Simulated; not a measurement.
Reaction (isomerisation): `C/C(S)=C/N` → `CNCC=S`

Gas-phase electronic energies from the program, PBE0-D4/def2-TZVP geometries. CBS: MP2 limit from def2 TZ/QZ plus the TZ coupled-cluster correction, frozen cores. Functionals use def2-TZVPP. B3LYP here is the variant with VWN-RPA as its local correlation; programs differ in this. Each species was taken in one conformer, which may not be the lowest.

```csv
level,ΔE (kJ/mol),difference from CCSD(T)/CBS
PBE-D4,80.0,13.9
r2SCAN-D4,79.5,13.4
PBE0-D4,79.2,13.1
B3LYP-D4,73.4,7.3
ωB97X-V,69.9,3.8
ωB97M-V,71.2,5.1
B2PLYP,67.9,1.8
PBE,78.3,12.2
r2SCAN,79.2,13.1
PBE0,77.8,11.7
B3LYP,70.4,4.3
HF/def2-TZVPP,59.5,-6.6
MP2/def2-TZVPP,69.1,3.0
SCS-MP2/def2-TZVPP,63.0,-3.1
CCSD/def2-TZVPP,61.4,-4.7
CCSD(T)/def2-TZVPP,61.6,-4.5
HF/def2-QZVPP,59.2,-6.9
MP2/def2-QZVPP,71.6,5.5
SCS-MP2/def2-QZVPP,65.4,-0.7
HF/CBS(def2),59.2,-6.9
MP2/CBS(def2),73.7,7.6
CCSD/CBS(def2),66.0,-0.1
CCSD(T)/CBS,66.1,0
```

Largest T1 diagnostic among the species: 0.014.

The D4 term adds +3.0 kJ/mol with B3LYP and +1.4 kJ/mol with PBE0; it sums over pairs of atoms, weighted by their polarisabilities, and B3LYP, whose exchange is more repulsive, gets the larger term.

CCSD(T)/CBS has its own doubt, a few kJ/mol and more with outer-core shells, so smaller differences from it don't rank the levels.

Wall-clock times of runs on species here (12 atoms): PBE-D4/def2-TZVPP single point (2 runs), 1.9 to 2.7 s each; B3LYP-D4/def2-TZVPP single point (2 runs), 3.8 to 4.7 s each; wB97M-V/def2-TZVPP single point (2 runs), 7.5 to 11 s each; CCSD(T)/def2-TZVPP single point (2 runs), 1.8 to 2.8 min each. They ran on 4 threads of Arm Neoverse V1 or Intel Xeon Platinum 8488C. The hosts were shared, and the program was a development build.
